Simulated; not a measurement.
Input file:

```yaml
crystal:
  periodic: [false, false, false]
  atoms:
    - {symbol: B, position_ang: [0.000000, 0.000000, 0.000000]}
    - {symbol: F, position_ang: [0.000000, 0.000000, 1.402700]}
basis:
  gaussian: {orbitals: def2-mTZVP}
total_charge: -1
magnetization: {spin_polarized: true, initial_magnetization: 5}
hamiltonian: {xc: hf}
scf: {lower_state_search: light}
output: {orbitals: {seedname: orbitals}}
```

```sh
$ dft run in.yaml --threads 1 --pin off --events-out ev --progress --plain --max-ram 2393MiB
```

**Question.** Roughly how long does this take on 1 thread of Arm Neoverse V2, shared host, and how much host memory?

**Answer.** 0.51 s wall and 0.06 GiB.

```
323 factors; integrals over basis functions are off by at most 8.4e-4 eV
mean field evaluation 1: about -3322.2833 eV, gradient 7.9e1 eV
mean field evaluation 2: about -3322.3254 eV, gradient 7.9e1 eV
mean field evaluation 4: about -3364.5058 eV, gradient 1.6e1 eV
mean field evaluation 8: about -3366.2655 eV, gradient 2.2e-1 eV
mean field evaluation 16: about -3365.8682 eV, gradient 1.0e1 eV
mean field evaluation 32: about -3345.9903 eV, gradient 3.1e1 eV
mean field evaluation 64: about -3346.1331 eV, gradient 7.0e0 eV
mean field evaluation 96: about -3350.5586 eV, gradient 3.9e1 eV
mean field evaluation 128: about -3355.9395 eV, gradient 1.8e1 eV
a density is far from that of the atoms, so the factors are made again for it
332 factors; integrals over basis functions are off by at most 8.3e-4 eV
mean field -3366.30515376 eV, -123.7094326370 hartree, gradient 1.7e-5 eV, S^2 8.753776; 0 other end points of the search recorded, 0 dependent functions left out
reference -3366.30515376 eV, -123.7094326370 hartree; 10, 5 occupied and 28, 33 virtual orbitals, 332 factors
Total energy: -3366.30515376 eV, -123.7094326370 hartree
```
